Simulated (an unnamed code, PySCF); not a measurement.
This PySCF input computes a CCSD(T)/cc-pVDZ energy:

```python
from pyscf import gto, scf, mp, cc as ccmod

mol = gto.M(
    atom='''
    N    -0.00019178    0.02806202   -0.31964963
    O     1.09765687   -0.02347822    0.13820486
    O    -1.09748907   -0.00107604    0.14148857
    ''',
    basis='cc-pvdz',
    charge=0,
    spin=1,
    verbose=4,
)

mf = scf.UHF(mol)
mf.conv_tol = 1e-10
mf.max_cycle = 100
mf.kernel()
mo, _, stable, _ = mf.stability(return_status=True)
if not stable:
    mf.kernel(mf.make_rdm1(mo, mf.mo_occ))
mp2 = mp.MP2(mf, frozen=3).run()
cc = ccmod.CCSD(mf, frozen=3)
cc.max_cycle = 100
cc.kernel()
et = cc.ccsd_t()
print(f'E(CCSD(T)) = {cc.e_tot + et:.9f}')
```

Question: Write an input for the same energy in the unnamed code and say what it gives.

Answer: 
Unnamed-code input:
```yaml
crystal:
  periodic: [false, false, false]
  atoms:
    - {symbol: N, position_ang: [-0.00019178, 0.02806202, -0.31964963]}
    - {symbol: O, position_ang: [1.09765687, -0.02347822, 0.13820486]}
    - {symbol: O, position_ang: [-1.09748907, -0.00107604, 0.14148857]}
basis:
  gaussian:
    orbitals: cc-pVDZ
magnetization: {spin_polarized: true, initial_magnetization: 1}
correlation: {method: ccsd_t, electrons: outside_noble_gas}
```
It gives -204.60367 Eh, and PySCF -204.60367 Eh, a difference of 0.00 mEh.

It need not be the lowest isomer of its formula.
